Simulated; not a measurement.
`C[C@@H]1O[C@H]1C` → `C=COCC`  (isomerisation)

Program: an electronic-structure code. Geometries: PBE0-D4/def2-TZVP. ΔE: electronic, gas phase. CCSD(T)/CBS adds triple-zeta CCSD(T) − MP2 to the extrapolated MP2 energy (def2 sets, frozen cores). Functionals use def2-TZVPP. One conformer a species, not always the lowest.

`C[C@@H]1O[C@H]1C`:

Z-matrix (Å, degrees):
```
C
C 1 1.495
H 1 1.091 2 110.6
H 1 1.093 2 110.6 3 120.5
H 1 1.093 2 110.7 3 -120.0
O 2 1.423 1 116.7 3 44.4
C 2 1.460 1 122.8 3 -24.5
H 2 1.091 1 115.6 3 -178.7
C 7 1.495 2 122.8 1 -152.7
H 7 1.091 2 116.6 1 1.2
H 9 1.093 7 110.6 2 96.0
H 9 1.093 7 110.6 2 -144.4
H 9 1.091 7 110.6 2 -24.4
```

`C=COCC`:

Cartesian coordinates in Å:
```
C 2.094 -0.702 0.210
C 1.099 -0.618 1.088
O -0.154 -0.177 0.885
C -0.472 0.256 -0.425
C -1.910 0.702 -0.435
H 3.048 -1.085 0.544
H 2.004 -0.410 -0.827
H 1.225 -0.921 2.122
H 0.200 1.075 -0.709
H -0.308 -0.570 -1.129
H -2.573 -0.119 -0.155
H -2.065 1.525 0.265
H -2.188 1.044 -1.435
```

| level | ΔE (kJ/mol) |
| --- | --- |
| B2PLYP | -11.2 |
| CCSD(T)/def2-TZVPP | -5.8 |

Q: What does CCSD(T)/CBS give? (An estimate is asked.)

A: The calculation gave: -6.7 kJ/mol. The listed levels differ from it by -4.5, 0.9 kJ/mol.

Largest T1 diagnostic among the species: 0.012.

From PBE to PBE0 (25 % exact exchange), in def2-TZVPP and without D4, ΔE moves by +4.1 kJ/mol. In def2-TZVPP, CCSD(T) changes the Hartree–Fock value by +14.6 kJ/mol (the triples alone add −0.4 kJ/mol) and MP2 changes it by +23.9 kJ/mol.

CCSD(T)/CBS has its own doubt, a few kJ/mol and more with outer-core shells, so smaller differences from it don't rank the levels.

Wall times of runs on species here (13 atoms): PBE0-D4/def2-TZVPP single point (2 runs), 2.5 to 2.7 s each; PBE0-D4/def2-TZVP relaxation (2 runs), 18 to 21 s each; PBE0-D4/def2-TZVP vibrational analysis, 2.7 min; CCSD(T)/def2-TZVPP single point (2 runs), 3.2 to 3.4 min each. They ran on 4 threads of Arm Neoverse V1 or Arm Neoverse V2. The hosts were shared with other jobs. The program was a development build.
